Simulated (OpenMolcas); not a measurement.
# N2H3 (hydrazinyl radical), step by step

Aim: a single-point energy (UHF/STO-3G), then a single-point energy (CASSCF(3,3)/STO-3G), then the energy (CASPT2(3,3)/STO-3G), then a single-point energy (SC-NEVPT2(3,3)/STO-3G), then a single-point energy (MRCI(3,3)/STO-3G) of N2H3 (hydrazinyl radical). 

The results are computed with OpenMolcas 26.06.

### 1 Starting point

N2H3 has 5 atoms, charge 0, and is taken as a doublet. SMILES: `[NH]N`. The N2–H4 distance was set to 2.021 Å, away from the relaxed value. At this shape a bond of the SMILES string is far longer than usual.

Bond lengths: N1–N2 1.335 Å, N1–H3 1.020 Å, N2–H5 1.017 Å. Angles: N1–N2–H5 121.7°, N2–N1–H3 109.8°.

### 2 The energy at UHF/STO-3G (run 1)

geom.xyz reads:

```xyz
5

N      0.741823    -1.131307     0.720078
N      0.790523    -0.073857    -0.093062
H      1.668543    -1.314977     1.103908
H     -1.043070     0.577800    -0.638700
H      1.509343     0.639023    -0.000952
```

step1.input reads:

```
&GATEWAY
 BasLib=$CurrDir
 Coord=geom.xyz
 Basis=STO-3G
 Group=NoSym

&SEWARD

&SCF
 UHF
 Spin=2
 Scramble=0.25
 PrOrbitals=1 1
```

The basis set STO-3G is read from a file made from the Basis Set Exchange's data (not shown).

Started as:

```console
$ export MOLCAS_MEM=1860
$ pymolcas step1.input > step1.log
```

Log:

```text
--- Start Module: gateway ---
[...]
--- Stop Module: gateway /rc=_RC_ALL_IS_WELL_ ---
--- Start Module: seward ---
[...]
      Basis functions           13
--- Stop Module: seward /rc=_RC_ALL_IS_WELL_ ---
--- Start Module: scf ---
[...]
       Convergence after  31 Iterations
[...]
::    Total SCF energy                               -108.9708470915
[...]
      Total spin, S                                     0.8799704798
[...]
      Total electronic charge=   17.000000
      Total            charge=   -0.000000
[...]
      Dipole Moment (debye):
      Origin of the operator (angstrom)=    0.7609   -0.5471    0.2980
                   X=  2.0497E+00               Y=  1.2992E+00               Z=  5.7216E-01           Total=  2.4933E+00
      Quadrupole Moment (debye*angstrom):
[...]
--- Stop Module: scf /rc=_RC_ALL_IS_WELL_ ---
[...]
```

Wall time 1.8 s (1 thread of Arm Neoverse V2, shared host); peak memory 0.37 GiB.

### 3 The energy at CASSCF(3,3)/STO-3G (run 2)

geom.xyz is that of step 2.

step2.inp reads:

```
&GATEWAY
  BasLib=$CurrDir
  Coord=geom.xyz
  Basis=STO-3G
  Group=NoSym

&SEWARD

&RASSCF
  FileOrb=$CurrDir/step1.UnaOrb
  Spin=2
  Nactel=3 0 0
  Inactive=7
  Ras2=3
  OrbListing=Nothing
```

The basis set STO-3G is read from a file made from the Basis Set Exchange's data (not shown).

Started as:

```console
$ export MOLCAS_MEM=1860
$ pymolcas step2.inp > step2.log
```

Log:

```text
--- Start Module: gateway ---
[...]
--- Stop Module: gateway /rc=_RC_ALL_IS_WELL_ ---
--- Start Module: seward ---
[...]
      Basis functions           13
--- Stop Module: seward /rc=_RC_ALL_IS_WELL_ ---
--- Start Module: rasscf ---
[...]
      Number of active orbitals                  3
[...]
      Spin quantum number                      0.5
[...]
      Active orbitals                            3
[...]
      Number of CSFs                             8
[...]
      Number of root(s) required                 1
[...]
      Convergence after 16 iterations
[...]
      printout of CI-coefficients larger than  0.05 for root  1
      energy=    -109.046631
      conf/sym  111     Coeff  Weight
             3  20u  -0.94620 0.89530
             5  02u   0.32090 0.10297
      Natural orbitals and occupation numbers for root  1
      sym 1:   1.791790   0.208493   0.999717
      ************************************************************************************************************************
      *                                                    Final results                                                     *
[...]
::    RASSCF root number  1 Total energy:   -109.04663074
[...]
      Total electronic charge=   17.000000
      Total            charge=   -0.000000
[...]
      Dipole Moment (debye):
      Origin of the operator (angstrom)=    0.7609   -0.5471    0.2980
                   X=  2.9064E+00               Y=  7.1496E-01               Z=  9.5572E-01           Total=  3.1419E+00
      Quadrupole Moment (debye*angstrom):
[...]
--- Stop Module: rasscf /rc=_RC_ALL_IS_WELL_ ---
[...]
```

It took 1.7 s on 1 thread of Arm Neoverse V2, shared host; peak memory 0.37 GiB.

### 4 A single-point energy at CASPT2(3,3)/STO-3G (run 3)

geom.xyz is that of step 3.

step3.input reads:

```
&GATEWAY
 BasLib
 $CurrDir
 Coord
 geom.xyz
 Basis
 STO-3G
 Group
 NoSym

&SEWARD

&RASSCF
 FileOrb
 $CurrDir/step2.RasOrb
 Spin
 2
 Nactel
 3 0 0
 Inactive
 7
 Ras2
 3
 OrbListing
 Nothing

&CASPT2
 Imaginary
 0.1
 Frozen
 2
```

The basis set STO-3G is read from a file made from the Basis Set Exchange's data (not shown).

Started as:

```console
$ export MOLCAS_MEM=1860
$ pymolcas step3.input > step3.log
```

Log:

```text
--- Start Module: gateway ---
[...]
--- Stop Module: gateway /rc=_RC_ALL_IS_WELL_ ---
[...]
      Basis functions           13
[...]
--- Start Module: rasscf ---
[...]
      Number of active orbitals                  3
[...]
      Spin quantum number                      0.5
[...]
      Active orbitals                            3
[...]
      Number of CSFs                             8
[...]
      Number of root(s) required                 1
[...]
      Convergence after  4 iterations
[...]
      printout of CI-coefficients larger than  0.05 for root  1
      energy=    -109.046631
      conf/sym  111     Coeff  Weight
             3  20u  -0.94620 0.89530
             5  02u   0.32090 0.10297
      Natural orbitals and occupation numbers for root  1
      sym 1:   1.791789   0.208493   0.999717
      ************************************************************************************************************************
      *                                                    Final results                                                     *
[...]
::    RASSCF root number  1 Total energy:   -109.04663074
[...]
      Total electronic charge=   17.000000
      Total            charge=   -0.000000
[...]
      Dipole Moment (debye):
      Origin of the operator (angstrom)=    0.7609   -0.5471    0.2980
                   X=  2.9064E+00               Y=  7.1494E-01               Z=  9.5570E-01           Total=  3.1419E+00
      Quadrupole Moment (debye*angstrom):
[...]
--- Stop Module: rasscf /rc=_RC_ALL_IS_WELL_ ---
--- Start Module: caspt2 ---
[...]
 ###    WARNING: User changed nr of frozen orbitals.                         ###
 ###############################################################################
[...]
      E2 (Variational):          -0.0763513751
      Total energy:            -109.1229821124
[...]
      Reference weight:           0.96821
[...]
::    CASPT2 Root  1     Total energy:   -109.12298211
[...]
--- Stop Module: caspt2 /rc=_RC_ALL_IS_WELL_ ---
[...]
```

Wall time 1.5 s (1 thread of Arm Neoverse V2, shared host); peak memory 0.37 GiB.

### 5 The energy at SC-NEVPT2(3,3)/STO-3G (run 4)

geom.xyz is that of step 4.

step4.inp reads:

```
* H3N2 NEVPT2
>>> EXPORT MOLCAS_PRINT=2
&GATEWAY
BasLib=$CurrDir
Coord=geom.xyz
Basis=STO-3G
Group=NoSym
&SEWARD
&RASSCF
FileOrb=$CurrDir/step2.RasOrb
Spin=2
Nactel=3 0 0
Inactive=7
Ras2=3
OrbListing=Nothing
&CASPT2
SC-NEVPT2
Frozen=2
```

The basis set STO-3G is read from a file made from the Basis Set Exchange's data (not shown).

Started as:

```console
$ export MOLCAS_MEM=1860
$ pymolcas step4.inp > step4.log
```

Log:

```text
--- Start Module: gateway ---
[...]
--- Stop Module: gateway /rc=_RC_ALL_IS_WELL_ ---
[...]
      Basis functions           13
[...]
--- Start Module: rasscf ---
[...]
      Number of active orbitals                  3
[...]
      Spin quantum number                      0.5
[...]
      Active orbitals                            3
[...]
      Number of CSFs                             8
[...]
      Number of root(s) required                 1
[...]
      Convergence after  4 iterations
[...]
      printout of CI-coefficients larger than  0.05 for root  1
      energy=    -109.046631
      conf/sym  111     Coeff  Weight
             3  20u  -0.94620 0.89530
             5  02u   0.32090 0.10297
      Natural orbitals and occupation numbers for root  1
      sym 1:   1.791789   0.208493   0.999717
      ************************************************************************************************************************
      *                                                    Final results                                                     *
[...]
::    RASSCF root number  1 Total energy:   -109.04663074
[...]
      Total electronic charge=   17.000000
      Total            charge=   -0.000000
[...]
      Dipole Moment (debye):
      Origin of the operator (angstrom)=    0.7609   -0.5471    0.2980
                   X=  2.9064E+00               Y=  7.1494E-01               Z=  9.5570E-01           Total=  3.1419E+00
      Quadrupole Moment (debye*angstrom):
[...]
--- Stop Module: rasscf /rc=_RC_ALL_IS_WELL_ ---
--- Start Module: caspt2 ---
[...]
 ###    WARNING: User changed nr of frozen orbitals.                         ###
 ###############################################################################
[...]
      E2 (Variational):          -0.0764382107
[...]
      E2 (Variational):          -0.0762798394
      Total energy:            -109.1229105767
[...]
      Reference weight:           0.96838
[...]
::    SC-NEVPT2 Root  1     Total energy:   -109.12291058
[...]
--- Stop Module: caspt2 /rc=_RC_ALL_IS_WELL_ ---
[...]
```

Run time: 1.5 s. Hardware: 1 thread of Arm Neoverse V2, shared host; peak memory 0.37 GiB.

### 6 The energy at MRCI(3,3)/STO-3G (run 5)

geom.xyz is that of step 5.

step5.input reads:

```
* H3N2 MRCI
>>> EXPORT MOLCAS_PRINT=2

&GATEWAY
  BasLib
  $CurrDir
  Coord
  geom.xyz
  Basis
  STO-3G
  Group
  NoSym

&SEWARD

&RASSCF
  FileOrb
  $CurrDir/step2.RasOrb
  Spin
  2
  Nactel
  3 0 0
  Inactive
  7
  Ras2
  3
  OrbListing
  Nothing

&MOTRA
  LumOrb
  Frozen
  2

&GUGA
  Electrons
  13
  Spin
  2
  Inactive
  5
  Active
  3
  CIAll
  1

&MRCI
  SDCI
```

The basis set STO-3G is read from a file made from the Basis Set Exchange's data (not shown).

Started as:

```console
$ export MOLCAS_MEM=1860
$ pymolcas step5.input > step5.log
```

Log:

```text
--- Start Module: gateway ---
[...]
--- Stop Module: gateway /rc=_RC_ALL_IS_WELL_ ---
[...]
      Basis functions           13
[...]
      Number of active orbitals                  3
[...]
      Spin quantum number                      0.5
[...]
      Active orbitals                            3
[...]
      Number of CSFs                             8
[...]
      Number of root(s) required                 1
[...]
      Convergence after  4 iterations
[...]
      printout of CI-coefficients larger than  0.05 for root  1
      energy=    -109.046631
      conf/sym  111     Coeff  Weight
             3  20u  -0.94620 0.89530
             5  02u   0.32090 0.10297
      Natural orbitals and occupation numbers for root  1
      sym 1:   1.791789   0.208493   0.999717
      ************************************************************************************************************************
      *                                                    Final results                                                     *
[...]
::    RASSCF root number  1 Total energy:   -109.04663074
[...]
      Dipole Moment (debye):
      Origin of the operator (angstrom)=    0.7609   -0.5471    0.2980
                   X=  2.9064E+00               Y=  7.1494E-01               Z=  9.5570E-01           Total=  3.1419E+00
      Quadrupole Moment (debye*angstrom):
[...]
      *** WARNING: Default frozen orbitals is overwritten by user input.
      *** Default values:   2
[...]
--- Start Module: guga ---
[...]
--- Stop Module: guga /rc=_RC_ALL_IS_WELL_ ---
--- Start Module: mrci ---
[...]
       (But an ACPF correction will be computed)
       USE THE DEFAULT ACPF G-VALUE GFAC=  0.15384615384615385
[...]
                      CI ENERGY:  -109.14465988
[...]
                ACPF CORRECTION:    -0.00492377
[...]
      Total electronic charge=   17.000000
      Total            charge=   -0.000000
[...]
     ACPF CORRECTION:     -0.00492377
[...]
  CI State   1     Total energy:   -109.14465988     QDav:     -0.00587263     QACPF:     -0.00492377
[...]
--- Stop Module: mrci /rc=_RC_ALL_IS_WELL_ ---
[...]
```

It took 1.8 s on 1 thread of Arm Neoverse V2, shared host; peak memory 0.37 GiB.

### 7 What came out

| quantity | value |
| --- | --- |
| run 1, UHF/STO-3G: total energy | -108.97085 Eh |
| run 1, UHF/STO-3G: dipole moment | 2.49 D |
| run 1, UHF/STO-3G: HOMO energy (highest over α and β) | -8.17 eV |
| run 1, UHF/STO-3G: LUMO energy (lowest over α and β) | 5.83 eV |
| run 1, UHF/STO-3G: ⟨S²⟩ | 1.654 |
| run 2, CASSCF(3,3)/STO-3G: total energy | -109.04663 Eh |
| run 2, CASSCF(3,3)/STO-3G: dipole moment (CASSCF density) | 3.14 D |
| run 3, CASPT2(3,3)/STO-3G: total energy | -109.12298 Eh |
| run 3, CASPT2(3,3)/STO-3G: dipole moment (CASSCF density) | 3.14 D |
| run 4, SC-NEVPT2(3,3)/STO-3G: total energy | -109.12291 Eh |
| run 4, SC-NEVPT2(3,3)/STO-3G: dipole moment (CASSCF density) | 3.14 D |
| run 5, MRCI(3,3)/STO-3G: total energy | -109.14466 Eh |
| run 5, MRCI(3,3)/STO-3G: dipole moment (CASSCF density) | 3.14 D |

⟨S²⟩ (run 1, UHF/STO-3G) is 1.65 where a pure doublet has 0.75: the reference is spin-contaminated. The run (run 1, UHF/STO-3G) may have ended on a state above the lowest. Mulliken charges (run 3, CASPT2(3,3)/STO-3G) of the CASSCF density run from -0.16 on N2 to +0.17 on H5; they depend strongly on the basis.
